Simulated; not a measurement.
Program: an electronic-structure code.

The input (input.yaml):

```yaml
crystal:
  periodic: [false, false, false]
  atoms:
    - { symbol: F, position_ang: [-0.05169, 0.745173, -2.46581] }
    - { symbol: C, position_ang: [0.397352, -0.068524, 0.963906] }
    - { symbol: C, position_ang: [-0.379263, -0.186347, -0.120449] }
    - { symbol: H, position_ang: [0.174401, -0.510623, 1.952741] }
    - { symbol: H, position_ang: [1.341119, 0.500004, 0.927714] }
    - { symbol: H, position_ang: [-0.183088, 0.306281, -1.318489] }
    - { symbol: H, position_ang: [-1.298729, -0.785964, 0.060387] }
total_charge: -1
basis:
  gaussian: { orbitals: def2-SVP }
hamiltonian:
  xc: cam_b3lyp
  dispersion: d4
md:
  timestep: 3.0
  n_steps: 25
  ensemble: NVE
  temperature: 500.0
  initial_velocities: maxwell_boltzmann
  seed: 235186
scf:
  lower_state_search: "off"
```

Launched with:

```bash
$ dft run input.yaml --threads 1 --pin off --max-ram 2048MiB --backend cpu --events-out ev --progress --plain --runs-dir out
```

Problem. What does the program answer?

Solution. The input was rejected before any iteration.

```
Error: YAML parse error: error: line 20 column 13: unknown variant `NVE`, expected one of nve, nve_milne, nvt_langevin, nvt_nose_hoover, npt_langevin
  --> <input>:20:13
   |
18 |   timestep: 3.0
19 |   n_steps: 25
20 |   ensemble: NVE
   |             ^ unknown variant `NVE`, expected one of nve, nve_milne, nvt_langevin, nvt_nose_hoover, npt_langevin
21 |   temperature: 500.0
22 |   initial_velocities: maxwell_boltzmann
```

The CAM-B3LYP-D4/def2-SVP dynamics run behind this (7 atoms in its input) lasted 0.03 s of wall time on one thread of Arm Neoverse V1. The host was shared, and the program was a development build.
